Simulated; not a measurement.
CsCl-type CsI was calculated with B3LYP (VWN-RPA form) (PAW).

Total energies, extrapolated to zero smearing (they compare only within this program, potentials and cutoff; free atoms with spin allowed, lowest state found):

| system | energy (eV/atom) |
|---|---|
| CsCl-type CsI, relaxed | -6609.2811 |
| free Cs atom | -5686.3097 |
| free I atom | -7527.3887 |

Question: Work out the cohesive energy per atom.

Answer: E_coh = [1 × (-5686.3097) + 1 × (-7527.3887)]/2 − (-6609.2811) = 2.43 eV/atom. The reference value is 2.76 ± 0.03 eV/atom (worked out here from tabulated enthalpies at 298 K, copied from a table, unchecked, brought to a static lattice with a Debye model, atoms in their spin–orbit ground levels; inputs from the CRC Handbook), not set against a level without spin–orbit coupling.

Spin–orbit coupling is left out; its size isn't shown.

The PAW data were made under PBE.

Note: the cell's volume is over a tenth larger than the published one. The phase is the same: no dispersion correction was used here, and dispersion draws large, polarisable ions such as Cs⁺ and I⁻ closer together.
